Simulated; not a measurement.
Results of PBE (plane waves, PAW) for InSe (R3m, No. 160).

Run with plane-wave cutoff 500 eV, scalar-relativistic PAW data made under PBE.

Computed at the level's own relaxed cell.

Problem. What does this level give for the equilibrium volume per atom, lattice parameter a and c axis length?

Solution. 
- equilibrium volume per atom: 33.52 Å³/atom
- lattice parameter a: 4.087 Å
- c axis length: 27.803 Å

Note: the cell comes from a level without a dispersion term, which matters for the spacing of layers, chains or molecules; the volume lies 15 % above that of the published cell; the cell has widely spaced layers and the level no dispersion term, so their spacing and the moduli can rest on weak binding.

Spin–orbit coupling is not included.

Static lattice: no zero-point or thermal effects.

Cost on a shared machine: around 20 core-minutes (rough).
